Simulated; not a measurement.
bcc Mo, treated with PBE (plane waves, PAW).

Numerical settings: plane-wave cutoff 500 eV, 12×20×1 k mesh (along the axes of the cell as run), Fermi–Dirac smearing 0.1 eV, scalar-relativistic PAW data made under PBE.

**Question.** Estimate the surface energy of the (211) face and work function of the (211) face that the calculation returns.

**Answer.** 
* **surface energy of the (211) face**: 2.92 J/m²
* **work function of the (211) face**: 4.09 eV

The slab of 12 atoms is relaxed and unreconstructed.

Static lattice: no zero-point or thermal effects.

The program is a first-principles code.
